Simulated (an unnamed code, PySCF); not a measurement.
Wanted: the gas-phase enthalpy of formation of [SiH3]CC#CC[SiH3] at 298 K. Reaction (SMILES): [SiH3]CC#CC[SiH3] + 4 C (CH4) -> C#C (C2H2) [acetylene] + 2 CC (C2H6) + 2 C[SiH3] [methylsilane]; bond separation energy.

Each molecule is optimised on its own at B3LYP-D3(BJ)/def2-TZVP (unnamed code). Cores are frozen in the correlated levels unless marked. UHF or UKS for open shells. No spin-orbit coupling. No relativistic terms. CBS marks a two-point X^-3 extrapolation of the correlation energy; Hartree-Fock from the larger set. [CCSD(T)-MP2]/basis is that difference in the basis named. Thermal terms are rigid-rotor harmonic-oscillator values from B3LYP-D3(BJ) frequencies (unnamed code or PySCF) at 298.15 K and 1 atm. 1 Eh = 627.5095 kcal/mol. PBE is always shown; the other two functionals were drawn at random. The atomisation route leaves out scalar relativity and anharmonic zero-point terms, the atoms' spin-orbit terms, and in the frozen-core level the core correlation. Atomic data: G2/97 table in ASE, which holds older values for B and Si.

Tabulated enthalpies of formation of the partners: C#C (C2H2) 54.6 kcal/mol, ATcT 1.112; C (CH4) -17.8 kcal/mol, ATcT 1.112; CC (C2H6) -20.0 kcal/mol, ATcT 1.112; C[SiH3] -7.0 kcal/mol, G2/97 table. G2/97 and CRC values are older and not checked against later work.

| level | computed ΔH of the reaction (kcal/mol) | ΔHf by atomisation and measured atoms (kcal/mol) |
|---|---|---|
| PBE/def2-TZVPD (unnamed code) | 18.8 | 46.1 |
| r2SCAN-D4/def2-TZVPD (unnamed code + dftd4) | 19.7 | 53.0 |
| B3LYP-D3(BJ)/def2-TZVPD (unnamed code + dftd3) | 19.2 | 51.7 |
| RI-MP2/CBS(cc-pV(T+d)Z,cc-pV(Q+d)Z)+[CCSD(T)-MP2]/cc-pV(T+d)Z (unnamed code) | 16.2 | 53.8 |

Problem. Derive ΔHf from the reaction at each level, and compare how far the levels part by the two routes.

Solution. 
The partners sum to 71.8 kcal/mol (products minus other reactants), so ΔHf = (71.8 - ΔH):
- PBE/def2-TZVPD: 53.0
- r2SCAN-D4/def2-TZVPD: 52.1
- B3LYP-D3(BJ)/def2-TZVPD: 52.6
- RI-MP2/CBS(cc-pV(T+d)Z,cc-pV(Q+d)Z)+[CCSD(T)-MP2]/cc-pV(T+d)Z: 55.6
All levels span 3.5 kcal/mol by the reaction and 7.7 by atomisation; without PBE they span 3.5 and 2.1. The target has no sound value in the tables used.
